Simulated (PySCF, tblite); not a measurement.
# C₃H₆OS: protonation, NMR shifts, electronic excitations

What do calculations give for the protonation, NMR shifts, electronic excitations of C₃H₆OS (`COC(C)=S`)?

Computed with tblite 0.8.0 and PySCF 2.14.0 and routines of our own; the level stands in each step. Atoms count from 0.

## 1. The system as given

11 atoms, charge 0, multiplicity 1; geometry from: start built from the parent or by distance geometry.

## 2. Relaxing the molecule with GFN2-xTB

Job settings and geometry (Å):

```
{"job": {"kind": "relax", "xc": "GFN2-xTB", "basis": "xTB"}, "charge": 0, "multiplicity": 1}
C      1.815300     0.511800    -0.317900
O      0.353900     0.467700    -0.450500
C     -0.370800    -0.377000     0.346500
C     -1.848800    -0.219100     0.006200
S      0.215500    -1.452300     1.465800
H      2.143400     1.276100    -1.023200
H      2.092600     0.827100     0.685600
H      2.256400    -0.432000    -0.586800
H     -2.463100    -0.614000     0.841600
H     -2.082500    -0.799000    -0.878400
H     -2.101100     0.816200    -0.141000
```

Launch:

```bash
$ OMP_NUM_THREADS=1 python redox_run.py task.json out
```

The driver reads the jobs from task.json and runs them one after another.

Output:

```text
step      E/eV     max force
  0    -456.48339    1.808
  1    -456.59100    0.873
  2    -456.61582    0.325
  3    -456.62420    0.337
  4    -456.63721    0.386
  5    -456.64520    0.262
  6    -456.65223    0.175
  7    -456.65521    0.174
  8    -456.65767    0.168
  9    -456.66031    0.147
 10    -456.66311    0.169
 11    -456.66531    0.122
 12    -456.66690    0.132
 13    -456.66814    0.105
 14    -456.66915    0.079
 15    -456.66973    0.058
 16    -456.67004    0.047
 17    -456.67031    0.048
 18    -456.67058    0.051
 19    -456.67081    0.056
 20    -456.67099    0.053
 21    -456.67116    0.047
 22    -456.67134    0.040
 23    -456.67147    0.030
 24    -456.67153    0.022
 25    -456.67157    0.012
 26    -456.67159    0.013
 27    -456.67160    0.008
```

Relaxation path:

```tsv
step	energy from step 0 (eV)	largest force (eV/Å)
0	0.0000	1.8076
1	-0.1076	0.8726
2	-0.1324	0.3255
3	-0.1408	0.3368
4	-0.1538	0.3856
5	-0.1618	0.2624
6	-0.1688	0.1748
7	-0.1718	0.1743
8	-0.1743	0.1678
9	-0.1769	0.1475
10	-0.1797	0.1686
11	-0.1819	0.1224
12	-0.1835	0.1316
13	-0.1848	0.1048
14	-0.1858	0.0788
15	-0.1863	0.0579
16	-0.1866	0.0473
17	-0.1869	0.0477
18	-0.1872	0.0507
19	-0.1874	0.0564
20	-0.1876	0.0529
21	-0.1878	0.0471
22	-0.1880	0.0399
23	-0.1881	0.0302
24	-0.1881	0.0222
25	-0.1882	0.0124
26	-0.1882	0.0134
27	-0.1882	0.0082
```

Distances of close pairs at the start and the end, largest changes first:

```tsv
bond	before (Å)	after (Å)	change (Å)
C0–O1	1.468	1.414	-0.054
O1–C2	1.369	1.325	-0.043
C2–C3	1.525	1.494	-0.031
C2–S4	1.659	1.630	-0.029
C3–H8	1.110	1.086	-0.024
C0–H7	1.076	1.093	+0.017
C3–H10	1.076	1.088	+0.012
C3–H9	1.083	1.091	+0.007
```

The end geometry stands in the next job.

## 3. Harmonic vibrations with GFN2-xTB

Job settings and geometry (Å):

```
{"job": {"kind": "ir", "xc": "GFN2-xTB", "basis": "xTB"}, "charge": 0, "multiplicity": 1}
C      1.761310     0.503246    -0.306320
O      0.355520     0.511088    -0.459011
C     -0.357756    -0.317770     0.290017
C     -1.825128    -0.228240     0.024031
S      0.288205    -1.344786     1.378467
H      2.147743     1.245812    -1.000071
H      2.033752     0.758341     0.721059
H      2.166277    -0.485486    -0.536748
H     -2.381614    -0.640942     0.860042
H     -2.064558    -0.802283    -0.871734
H     -2.112901     0.806363    -0.151660
```

Output:

```text
mode    cm-1     km/mol
  1      40.7      0.21
  2     145.1      0.59
  3     184.0      5.81
  4     246.0      8.18
  5     332.0      1.89
  6     474.7      6.63
  7     527.4      3.27
  8     744.7      9.81
  9     953.3     17.80
 10     994.5     17.89
 11    1069.9     14.06
 12    1116.8      1.69
 13    1131.8      0.81
 14    1224.4    111.56
 15    1306.3    374.47
 16    1378.0     29.03
 17    1395.8     47.20
 18    1439.4     14.01
 19    1442.1      8.80
 20    1450.0      2.47
 21    1461.6     18.66
 22    2963.8     11.81
 23    2977.8      8.09
 24    2996.5      2.54
 25    3028.5      4.34
 26    3044.9      9.54
 27    3063.4      8.12
ZPE 222.107  H(298)-E 241.821  G(298)-E 142.419 kJ/mol  S 333.40 J/(mol K)
```

Which atoms move in the most intense modes:

```tsv
cm⁻¹	km/mol	atoms
953	17.8	H8 23 %, H10 23 %, C0 14 %, C3 13 %
994	17.9	H9 41 %, C3 18 %, H10 17 %, C2 14 %
1070	14.1	O1 37 %, C0 26 %, H8 15 %, C3 10 %
1224	111.6	C2 67 %, O1 12 %, C3 11 %
1306	374.5	C2 58 %, O1 17 %
1378	29.0	H9 29 %, H10 27 %, H8 24 %, C3 20 %
1396	47.2	H5 31 %, H6 25 %, H7 24 %
1462	18.7	H7 42 %, H6 42 %
```

## 4. Relaxing the molecule at PBE0-D3(BJ)/def2-SVP

The job, as its differences from that of step 3:

```diff
@@ -1,2 +1,2 @@
-{"job": {"kind": "ir", "xc": "GFN2-xTB", "basis": "xTB"}, "charge": 0, "multiplicity": 1}
+{"job": {"xc": "PBE0", "basis": "def2-SVP", "d3": "d3bj", "grid": 1, "kind": "geom"}, "charge": 0, "multiplicity": 1}
 C      1.761310     0.503246    -0.306320
```

Output:

```text
step   0  E = -590.71177562  max force = 0.007710
step   1  E = -590.71269156  max force = 0.002192
step   2  E = -590.71275994  max force = 0.000418
step   3  E = -590.71278971  max force = 0.000405
step   4  E = -590.71285301  max force = 0.000883
step   5  E = -590.71287769  max force = 0.000384
step   6  E = -590.71289318  max force = 0.000160
step   7  E = -590.71289674  max force = 0.000174
optimisation converged
```

It took 27 s on 1 thread of Arm Neoverse V1, shared host.

Relaxation path:

```tsv
step	energy from step 0 (eV)	largest force component (eV/Å)
0	0.0000	0.3965
1	-0.0249	0.1127
2	-0.0268	0.0215
3	-0.0276	0.0208
4	-0.0293	0.0454
5	-0.0300	0.0197
6	-0.0304	0.0082
7	-0.0305	0.0089
```

Distances of close pairs at the start and the end, largest changes first:

```tsv
bond	before (Å)	after (Å)	change (Å)
C3–H10	1.088	1.101	+0.013
C3–H9	1.091	1.102	+0.012
C0–H5	1.087	1.097	+0.009
C3–H8	1.086	1.094	+0.009
C0–H6	1.093	1.101	+0.008
C0–H7	1.093	1.101	+0.008
C2–S4	1.630	1.636	+0.006
C2–C3	1.494	1.495	+0.001
```

The next job starts from the end point, and lists it.

```tsv
at the end point	value
point group (found at 0.08 Å tolerance)	C1
rotational constants (GHz, main isotopes)	4.989, 3.944, 2.265
dipole moment (D)	2.25
```

## 5. Harmonic vibrations (C₃H₆OS): PBE0-D3(BJ)/def2-SVP

Job settings and geometry (Å):

```
{"job": {"xc": "PBE0", "basis": "def2-SVP", "d3": "d3bj", "grid": 2, "kind": "hessian"}, "charge": 0, "multiplicity": 1}
C      1.798997     0.328184    -0.275794
O      0.398219     0.419213    -0.446860
C     -0.397585    -0.299803     0.332566
C     -1.828281    -0.066182    -0.034766
S      0.115554    -1.306467     1.515771
H      2.239686     0.986082    -1.034541
H      2.087328     0.650358     0.736517
H      2.139194    -0.709794    -0.411501
H     -2.495575    -0.599483     0.649238
H     -2.001331    -0.411319    -1.067050
H     -2.046360     1.013154    -0.015352
```

Output:

```text
coarse grid: 9688 points
cycle   1  E = -590.5828750269  dE =  5.429e-01  |g| = 5.085e-01  |ddm| = 3.349e+00
cycle   2  E = -590.5120198550  dE =  7.086e-02  |g| = 7.654e-01  |ddm| = 1.232e+00
cycle   3  E = -590.6403049785  dE = -1.283e-01  |g| = 1.121e-01  |ddm| = 8.027e-01
cycle   4  E = -590.6430283047  dE = -2.723e-03  |g| = 5.154e-02  |ddm| = 1.678e-01
cycle   5  E = -590.6436401550  dE = -6.119e-04  |g| = 1.779e-02  |ddm| = 7.266e-02
cycle   6  E = -590.6437128676  dE = -7.271e-05  |g| = 2.967e-03  |ddm| = 2.045e-02
cycle   7  E = -590.6437148950  dE = -2.027e-06  |g| = 7.561e-04  |ddm| = 3.214e-03
final grid: 88816 points
cycle   8  E = -590.7128554384  dE = -1.282e-05  |g| = 1.051e-02  |ddm| = 2.623e-02
cycle   9  E = -590.7128232780  dE =  3.216e-05  |g| = 1.571e-02  |ddm| = 2.305e-02
cycle  10  E = -590.7128794877  dE = -5.621e-05  |g| = 1.897e-03  |ddm| = 1.550e-02
cycle  11  E = -590.7128803853  dE = -8.975e-07  |g| = 3.756e-04  |ddm| = 2.170e-03
cycle  12  E = -590.7128804134  dE = -2.813e-08  |g| = 1.284e-04  |ddm| = 4.930e-04
cycle  13  E = -590.7128804177  dE = -4.308e-09  |g| = 2.130e-05  |ddm| = 1.877e-04
cycle  14  E = -590.7128804178  dE = -1.360e-10  |g| = 3.165e-06  |ddm| = 3.411e-05
cycle  15  E = -590.7128804178  dE = -2.728e-12  |g| = 8.981e-07  |ddm| = 5.442e-06
converged SCF energy = -590.7128804178

mode    cm-1
  1      76.5
  2     175.4
  3     202.7
  4     281.0
  5     370.0
  6     539.5
  7     570.2
  8     736.6
  9     955.2
 10    1014.1
 11    1120.8
 12    1169.8
 13    1183.7
 14    1288.3
 15    1339.3
 16    1382.8
 17    1439.8
 18    1442.8
 19    1446.2
 20    1468.4
 21    1486.5
 22    3060.1
 23    3062.8
 24    3147.3
 25    3156.9
 26    3200.3
 27    3221.2
ZPE 230.509  H(298)-E 249.329  G(298)-E 151.935 kJ/mol  S 326.66 J/(mol K)
```

It took 2.1 min on 1 thread of Arm Neoverse V1, shared host; peak memory 1.5 GiB.

Zero-point energy 230.51 kJ/mol (xTB gave 222.11).

## 6. Single point (C3H6OS): wB97X-D3(BJ)/def2-TZVP

Geometry: PBE0-D3(BJ)/def2-SVP.

The job, as its differences from that of step 5:

```diff
@@ -1,2 +1,2 @@
-{"job": {"xc": "PBE0", "basis": "def2-SVP", "d3": "d3bj", "grid": 2, "kind": "hessian"}, "charge": 0, "multiplicity": 1}
+{"job": {"kind": "sp", "xc": "wB97X", "basis": "def2-TZVP", "d3": "d3bj", "grid": 2}, "charge": 0, "multiplicity": 1}
 C      1.798997     0.328184    -0.275794
```

Output:

```text
coarse grid: 9688 points
cycle   1  E = -591.4127051397  dE =  7.374e-01  |g| = 6.253e-01  |ddm| = 2.377e+00
cycle   2  E = -591.4117635505  dE =  9.416e-04  |g| = 7.094e-01  |ddm| = 8.059e-01
cycle   3  E = -591.5098639830  dE = -9.810e-02  |g| = 4.706e-02  |ddm| = 3.795e-01
cycle   4  E = -591.5104731788  dE = -6.092e-04  |g| = 2.530e-02  |ddm| = 6.346e-02
cycle   5  E = -591.5106522908  dE = -1.791e-04  |g| = 7.469e-03  |ddm| = 3.015e-02
cycle   6  E = -591.5106754548  dE = -2.316e-05  |g| = 4.418e-03  |ddm| = 1.423e-02
cycle   7  E = -591.5106813610  dE = -5.906e-06  |g| = 1.234e-03  |ddm| = 6.523e-03
final grid: 88816 points
cycle   8  E = -591.5074430594  dE = -4.086e-05  |g| = 5.691e-03  |ddm| = 3.314e-02
cycle   9  E = -591.5074428552  dE =  2.042e-07  |g| = 6.017e-03  |ddm| = 5.471e-03
cycle  10  E = -591.5074486003  dE = -5.745e-06  |g| = 5.747e-04  |ddm| = 2.629e-03
cycle  11  E = -591.5074486841  dE = -8.377e-08  |g| = 2.321e-04  |ddm| = 7.104e-04
cycle  12  E = -591.5074487103  dE = -2.625e-08  |g| = 1.039e-04  |ddm| = 3.306e-04
cycle  13  E = -591.5074487156  dE = -5.298e-09  |g| = 4.164e-05  |ddm| = 1.804e-04
converged SCF energy = -591.5074487156
```

It took 9.3 s on 1 thread of Arm Neoverse V1, shared host; peak memory 0.66 GiB.

## 7. Geometry optimisation with GFN2-xTB

This step treats C₃H₇OS+, `COC(C)=[SH+]`.

Job settings and geometry (Å):

```
{"job": {"kind": "relax", "xc": "GFN2-xTB", "basis": "xTB"}, "charge": 1, "multiplicity": 1}
C      1.815200     0.322100    -0.281100
O      0.387500     0.427900    -0.469900
C     -0.380100    -0.307400     0.335800
C     -1.830800    -0.051600    -0.055400
S      0.112300    -1.310300     1.527100
H      2.228700     0.984400    -1.043300
H      2.087800     0.656200     0.725500
H      2.150600    -0.700800    -0.406500
H     -2.486600    -0.606300     0.648000
H     -2.010700    -0.414000    -1.061700
H     -2.053300     1.009200    -0.022200
H     -0.318500     0.255700     1.226800
```

Output:

```text
step      E/eV     max force
  0    -455.72660    5.765
  1    -456.19856    1.973
  2    -456.29534    1.633
  3    -456.54136    1.272
  4    -456.74280    1.515
  5    -457.00747    2.072
  6    -457.24036    2.202
  7    -457.39671    1.891
  8    -457.49263    1.367
  9    -457.59318    0.987
 10    -457.67561    1.089
 11    -457.72805    0.827
 12    -457.77025    0.664
 13    -457.79916    0.572
 14    -457.83102    0.786
 15    -457.87670    1.191
 16    -457.94672    1.437
 17    -458.03098    1.235
 18    -458.14507    0.820
 19    -458.24625    0.869
 20    -458.31249    0.872
 21    -458.29212    1.267
 22    -458.36753    0.464
 23    -458.38586    0.389
 24    -458.41048    0.361
 25    -458.41844    0.342
 26    -458.43465    0.263
 27    -458.44078    0.147
 28    -458.44357    0.170
 29    -458.44525    0.160
 30    -458.44745    0.156
 31    -458.44918    0.113
 32    -458.45032    0.079
 33    -458.45110    0.082
 34    -458.45190    0.083
 35    -458.45277    0.089
 36    -458.45353    0.073
 37    -458.45402    0.054
 38    -458.45431    0.051
 39    -458.45457    0.042
 40    -458.45483    0.039
 41    -458.45506    0.033
 42    -458.45532    0.042
 43    -458.45563    0.052
 44    -458.45599    0.064
 45    -458.45634    0.068
 46    -458.45665    0.062
 47    -458.45701    0.050
 48    -458.45753    0.071
 49    -458.45815    0.092
 50    -458.45866    0.087
 51    -458.45902    0.065
 52    -458.45931    0.049
 53    -458.45968    0.047
 54    -458.46012    0.043
 55    -458.46054    0.051
 56    -458.46090    0.059
 57    -458.46135    0.061
 58    -458.46218    0.080
 59    -458.46349    0.103
 60    -458.46503    0.120
 61    -458.46629    0.123
 62    -458.46625    0.126
 63    -458.46776    0.117
 64    -458.46860    0.096
 65    -458.47085    0.104
 66    -458.47223    0.090
 67    -458.47339    0.162
 68    -458.47449    0.080
 69    -458.47568    0.079
 70    -458.47699    0.088
 71    -458.47755    0.052
 72    -458.47786    0.050
 73    -458.47805    0.045
 74    -458.47836    0.040
 75    -458.47884    0.049
 76    -458.47932    0.038
 77    -458.47954    0.027
 78    -458.47955    0.036
 79    -458.47964    0.016
 80    -458.47965    0.015
 81    -458.47973    0.014
 82    -458.47980    0.020
 83    -458.47996    0.032
 84    -458.48016    0.041
 85    -458.48047    0.055
 86    -458.48091    0.068
 87    -458.48162    0.081
 88    -458.48264    0.078
 89    -458.48347    0.129
 90    -458.48087    0.222
 91    -458.48477    0.043
 92    -458.48492    0.040
 93    -458.48513    0.039
 94    -458.48533    0.034
 95    -458.48559    0.041
 96    -458.48574    0.034
 97    -458.48581    0.029
 98    -458.48587    0.019
 99    -458.48597    0.012
100    -458.48601    0.011
101    -458.48603    0.006
```

Step by step: (not every step is listed)

```tsv
step	energy from step 0 (eV)	largest force (eV/Å)
0	0.0000	5.7649
1	-0.4720	1.9734
2	-0.5687	1.6333
3	-0.8148	1.2721
4	-1.0162	1.5154
5	-1.2809	2.0722
6	-1.5138	2.2019
7	-1.6701	1.8911
8	-1.7660	1.3672
16	-2.2201	1.4373
24	-2.6839	0.3613
32	-2.7237	0.0793
40	-2.7282	0.0393
48	-2.7309	0.0709
56	-2.7343	0.0587
64	-2.7420	0.0957
72	-2.7513	0.0496
80	-2.7530	0.0147
88	-2.7560	0.0777
96	-2.7591	0.0343
97	-2.7592	0.0291
98	-2.7593	0.0194
99	-2.7594	0.0121
100	-2.7594	0.0114
101	-2.7594	0.0059
```

Close pairs (by a distance rule), those that changed most:

```tsv
bond	before (Å)	after (Å)	change (Å)
C2–H11	1.056	2.292	+1.236
S4–H11	1.652	1.338	-0.314
C2–S4	1.633	1.710	+0.076
O1–C2	1.334	1.272	-0.062
C2–C3	1.524	1.476	-0.048
C0–O1	1.444	1.422	-0.022
C3–H8	1.110	1.091	-0.019
C0–H7	1.084	1.093	+0.009
```

The final coordinates are the input of the step that follows.

## 8. Harmonic vibrations with GFN2-xTB

Job settings and geometry (Å):

```
{"job": {"kind": "ir", "xc": "GFN2-xTB", "basis": "xTB"}, "charge": 1, "multiplicity": 1}
C      1.877918     0.238111    -0.515798
O      0.469681     0.226582    -0.709707
C     -0.346577    -0.020944     0.234087
C     -1.784919    -0.007401    -0.096204
S      0.226933    -0.353413     1.810024
H      2.318220     0.454102    -1.487710
H      2.161772     1.011777     0.202268
H      2.226192    -0.733258    -0.155691
H     -2.237839    -0.980782     0.099375
H     -1.920464     0.239397    -1.147953
H     -2.318511     0.724691     0.511613
H     -0.970248    -0.533923     2.378811
```

Output:

```text
mode    cm-1     km/mol
  1      88.1      5.44
  2     120.8      0.05
  3     215.3      4.11
  4     220.0      9.12
  5     329.3      0.09
  6     425.7     31.77
  7     511.0      1.13
  8     514.6      0.76
  9     680.2      1.88
 10     866.9     42.11
 11     930.8     42.78
 12     983.3     20.47
 13    1049.7      3.55
 14    1085.6      0.05
 15    1106.1     11.25
 16    1201.8    157.82
 17    1355.0    123.30
 18    1376.3     54.39
 19    1398.5     45.82
 20    1400.7     38.49
 21    1408.4     40.53
 22    1419.5     43.81
 23    1461.2    257.87
 24    2399.0     25.33
 25    2980.6      0.18
 26    2985.9      4.98
 27    2994.6     10.98
 28    3011.9     25.88
 29    3048.1     11.09
 30    3049.5     12.53
ZPE 242.951  H(298)-E 263.472  G(298)-E 162.972 kJ/mol  S 337.08 J/(mol K)
```

Which atoms move in the most intense modes:

```tsv
cm⁻¹	km/mol	atoms
867	42.1	H11 85 %
931	42.8	C0 21 %, H9 19 %, O1 18 %
1202	157.8	C2 58 %, C3 14 %
1355	123.3	H10 37 %, H8 37 %, C3 13 %
1376	54.4	H6 24 %, H7 24 %, H5 20 %, C0 11 %
1398	45.8	H8 24 %, H9 23 %, H7 12 %, H6 12 %
1420	43.8	H5 52 %, H7 22 %, H6 22 %
1461	257.9	C2 47 %, O1 25 %
```

## 9. Geometry optimisation at PBE0-D3(BJ)/def2-SVP

This step treats C₃H₇OS+, `COC(C)=[SH+]`.

The job, as its differences from that of step 8:

```diff
@@ -1,2 +1,2 @@
-{"job": {"kind": "ir", "xc": "GFN2-xTB", "basis": "xTB"}, "charge": 1, "multiplicity": 1}
+{"job": {"xc": "PBE0", "basis": "def2-SVP", "d3": "d3bj", "grid": 1, "kind": "geom"}, "charge": 1, "multiplicity": 1}
 C      1.877918     0.238111    -0.515798
```

Output:

```text
step   0  E = -591.04457111  max force = 0.013343
step   1  E = -591.04560584  max force = 0.004032
step   2  E = -591.04567272  max force = 0.000373
step   3  E = -591.04566170  max force = 0.001234
step   4  E = -591.04568166  max force = 0.000318
optimisation converged
```

Wall time 20 s (1 thread of Arm Neoverse V1, shared host).

Step by step:

```tsv
step	energy from step 0 (eV)	largest force component (eV/Å)
0	0.0000	0.6861
1	-0.0282	0.2073
2	-0.0300	0.0192
3	-0.0297	0.0635
4	-0.0302	0.0164
```

Distances of close pairs at the start and the end, largest changes first:

```tsv
bond	before (Å)	after (Å)	change (Å)
C0–O1	1.422	1.442	+0.021
S4–H11	1.338	1.353	+0.015
C3–H10	1.091	1.102	+0.012
C3–H8	1.091	1.101	+0.010
C3–H9	1.089	1.097	+0.008
C0–H7	1.093	1.100	+0.007
C0–H6	1.093	1.100	+0.007
C0–H5	1.089	1.094	+0.005
```

The end geometry stands in the next job.

```tsv
at the end point	value
rotational constants (GHz, main isotopes)	4.839, 3.846, 2.204
```

## 10. Harmonic vibrations (C3H7OS+, COC(C)=[SH+]): PBE0-D3(BJ)/def2-SVP

Job settings and geometry (Å):

```
{"job": {"xc": "PBE0", "basis": "def2-SVP", "d3": "d3bj", "grid": 2, "kind": "hessian"}, "charge": 1, "multiplicity": 1}
C      1.896884     0.301224    -0.470794
O      0.467922     0.297440    -0.666956
C     -0.355823    -0.044888     0.238624
C     -1.789113     0.007516    -0.121230
S      0.226732    -0.525717     1.771953
H      2.325403     0.571439    -1.440577
H      2.152622     1.053435     0.289896
H      2.224899    -0.704215    -0.167414
H     -2.266157    -0.968220     0.060007
H     -1.890681     0.283871    -1.178040
H     -2.304172     0.754044     0.505530
H     -0.995389    -0.765833     2.300376
```

Output:

```text
coarse grid: 10312 points
cycle   1  E = -590.9158052203  dE =  8.581e-01  |g| = 5.203e-01  |ddm| = 3.391e+00
cycle   2  E = -590.8256129422  dE =  9.019e-02  |g| = 8.665e-01  |ddm| = 1.099e+00
cycle   3  E = -590.9748794897  dE = -1.493e-01  |g| = 1.056e-01  |ddm| = 6.822e-01
cycle   4  E = -590.9767683619  dE = -1.889e-03  |g| = 4.454e-02  |ddm| = 1.179e-01
cycle   5  E = -590.9771884185  dE = -4.201e-04  |g| = 1.435e-02  |ddm| = 5.716e-02
cycle   6  E = -590.9772439476  dE = -5.553e-05  |g| = 3.371e-03  |ddm| = 1.915e-02
cycle   7  E = -590.9772469131  dE = -2.965e-06  |g| = 4.324e-04  |ddm| = 3.440e-03
final grid: 94184 points
cycle   8  E = -591.0456863688  dE = -1.276e-05  |g| = 1.055e-02  |ddm| = 2.487e-02
cycle   9  E = -591.0456586820  dE =  2.769e-05  |g| = 1.588e-02  |ddm| = 2.002e-02
cycle  10  E = -591.0457094239  dE = -5.074e-05  |g| = 1.983e-03  |ddm| = 1.223e-02
cycle  11  E = -591.0457103154  dE = -8.915e-07  |g| = 2.083e-04  |ddm| = 1.909e-03
cycle  12  E = -591.0457103251  dE = -9.691e-09  |g| = 1.276e-04  |ddm| = 3.868e-04
cycle  13  E = -591.0457103292  dE = -4.117e-09  |g| = 1.641e-05  |ddm| = 1.289e-04
cycle  14  E = -591.0457103293  dE = -6.855e-11  |g| = 2.882e-06  |ddm| = 1.905e-05
converged SCF energy = -591.0457103293

mode    cm-1
  1     -34.9
  2     137.6
  3     223.5
  4     243.3
  5     361.3
  6     428.7
  7     523.9
  8     569.7
  9     682.7
 10     927.4
 11     936.8
 12    1010.0
 13    1067.7
 14    1153.5
 15    1183.0
 16    1278.1
 17    1374.6
 18    1404.7
 19    1424.9
 20    1434.0
 21    1444.7
 22    1463.9
 23    1612.9
 24    2711.0
 25    3065.8
 26    3071.6
 27    3159.6
 28    3189.4
 29    3211.1
 30    3245.5
ZPE 254.661  H(298)-E 274.926  G(298)-E 174.634 kJ/mol  S 336.38 J/(mol K)
```

Run time: 2.8 min. Hardware: 1 thread of Arm Neoverse V1, shared host; peak memory 1.6 GiB.

Zero-point energy 254.66 kJ/mol (xTB gave 242.95). The log holds an imaginary mode, so this geometry is no minimum and the value is not that of one.

## 11. Single point (C3H7OS+, COC(C)=[SH+]): wB97X-D3(BJ)/def2-TZVP

Geometry: PBE0-D3(BJ)/def2-SVP.

The job, as its differences from that of step 10:

```diff
@@ -1,2 +1,2 @@
-{"job": {"xc": "PBE0", "basis": "def2-SVP", "d3": "d3bj", "grid": 2, "kind": "hessian"}, "charge": 1, "multiplicity": 1}
+{"job": {"kind": "sp", "xc": "wB97X", "basis": "def2-TZVP", "d3": "d3bj", "grid": 2}, "charge": 1, "multiplicity": 1}
 C      1.896884     0.301224    -0.470794
```

Output:

```text
coarse grid: 10312 points
cycle   1  E = -591.7394584952  dE =  1.088e+00  |g| = 6.565e-01  |ddm| = 2.429e+00
cycle   2  E = -591.7508083217  dE = -1.135e-02  |g| = 7.238e-01  |ddm| = 7.746e-01
cycle   3  E = -591.8471713994  dE = -9.636e-02  |g| = 7.932e-02  |ddm| = 3.454e-01
cycle   4  E = -591.8482324543  dE = -1.061e-03  |g| = 4.009e-02  |ddm| = 7.719e-02
cycle   5  E = -591.8485540055  dE = -3.216e-04  |g| = 1.146e-02  |ddm| = 3.652e-02
cycle   6  E = -591.8485859908  dE = -3.199e-05  |g| = 2.811e-03  |ddm| = 1.155e-02
cycle   7  E = -591.8485887276  dE = -2.737e-06  |g| = 8.339e-04  |ddm| = 4.057e-03
final grid: 94184 points
cycle   8  E = -591.8450997874  dE = -4.029e-05  |g| = 5.290e-03  |ddm| = 3.121e-02
cycle   9  E = -591.8450994329  dE =  3.546e-07  |g| = 5.620e-03  |ddm| = 4.881e-03
cycle  10  E = -591.8451043947  dE = -4.962e-06  |g| = 6.436e-04  |ddm| = 2.500e-03
cycle  11  E = -591.8451044684  dE = -7.364e-08  |g| = 1.862e-04  |ddm| = 5.214e-04
cycle  12  E = -591.8451044770  dE = -8.572e-09  |g| = 3.457e-05  |ddm| = 1.680e-04
converged SCF energy = -591.8451044770
```

It took 9.5 s on 1 thread of Arm Neoverse V1, shared host; peak memory 0.69 GiB.

[end of part 1 of 3]
